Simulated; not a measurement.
Input file for the program: R-B3LYP/def2-TZVPPD on NH3 (SMILES N). Files ending in .json are basis or fitting sets from the Basis Set Exchange.

Input:
```yaml
crystal:
  periodic: [false, false, false]
  atoms:
    - {symbol: N, position_ang: [0.26345380, -0.02254708, 0.44609692]}
    - {symbol: H, position_ang: [1.19578216, 0.03114137, 0.05176046]}
    - {symbol: H, position_ang: [-0.17631292, -0.87701481, 0.12344239]}
    - {symbol: H, position_ang: [-0.27657851, 0.76685154, 0.11019515]}
basis:
  gaussian:
    orbitals: def2-TZVPPD.json
hamiltonian:
  xc: {name: B3LYP}
scf: {lower_state_search: off}
```

Q: What total energy does the run end on?

A: -56.5902 hartree.
